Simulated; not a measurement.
A run for the program: R-PBE0/def2-TZVPPD on SiH4 (SMILES [SiH4]) with ghost functions, monomers drawn apart or pushed together. Files ending in .json are basis or fitting sets from the Basis Set Exchange.

Input:
```yaml
crystal:
  periodic: [false, false, false]
  atoms:
    - {symbol: Si, position_ang: [-0.05496453, 0.05653950, 3.63583947]}
    - {symbol: H, position_ang: [-0.06573827, 0.07445980, 5.12081545]}
    - {symbol: H, position_ang: [0.56620274, -1.21556965, 3.20206119]}
    - {symbol: H, position_ang: [0.73862531, 1.20720872, 3.15775880]}
    - {symbol: H, position_ang: [-1.45096025, 0.13563977, 3.15741565]}
basis:
  gaussian:
    orbitals: def2-TZVPPD.json
    ghost_atoms:
      - {symbol: O, position_ang: [-0.03559702, -0.01350472, 0.05466443]}
      - {symbol: H, position_ang: [0.86458813, -0.25174702, -0.19124215]}
      - {symbol: H, position_ang: [-0.57457690, -0.77674907, -0.17889630]}
hamiltonian:
  xc: {name: PBE0}
scf: {lower_state_search: off}
```

### Question
What total energy does the run end on?

### Answer
-291.7565 hartree.
